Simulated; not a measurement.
Stretching the H1–H2 bond in H2 (multiplicity 1 held). Energies count from the point at 0.744 Å.


R- and RO- levels are restricted; in cc, def2 and unpolarised 6-31G sets they are followed outwards from rest. Active spaces are followed from rest. Full CI gives the lowest state of the spin. With two correlated electrons CCSD equals full CI. Curves can end on different states.

The values were computed with Gaussian orbitals. Each number belongs to the level named beside it.

R-PBE/cc-pVTZ gives 591.9 kJ/mol for the energy at R = 2.976 Å.

### Question
How do the other levels lie against it? Give each less PBE: R-r2SCAN/cc-pVTZ, R-B3LYP/cc-pVTZ, R-wB97X-V/cc-pVTZ, R-MP2/cc-pVTZ, R-CCSD(T)/cc-pVTZ, SC-NEVPT2 on CASSCF(2,2)/cc-pVTZ, FIC-MRCISD+Q on CASSCF(2,2)/cc-pVTZ, FCI/cc-pVTZ.

### Answer
R-r2SCAN/cc-pVTZ 39.6; R-B3LYP/cc-pVTZ 45.1; R-wB97X-V/cc-pVTZ 125.8; R-MP2/cc-pVTZ 28.0; R-CCSD(T)/cc-pVTZ -141.6; SC-NEVPT2 on CASSCF(2,2)/cc-pVTZ -158.2; FIC-MRCISD+Q on CASSCF(2,2)/cc-pVTZ -141.4; FCI/cc-pVTZ -141.6 kJ/mol. 4 of 8 lie above PBE; the widest gap is to SC-NEVPT2 on CASSCF(2,2)/cc-pVTZ.

Doubts at one or more of the structures used: a restricted determinant that unrestricted orbitals would lower (R-PBE/cc-pVTZ, R-r2SCAN/cc-pVTZ, R-B3LYP/cc-pVTZ, R-wB97X-V/cc-pVTZ, R-MP2/cc-pVTZ, R-CCSD(T)/cc-pVTZ); other coupled-cluster roots lie near (R-CCSD(T)/cc-pVTZ); T1 above 0.05 (R-CCSD(T)/cc-pVTZ).
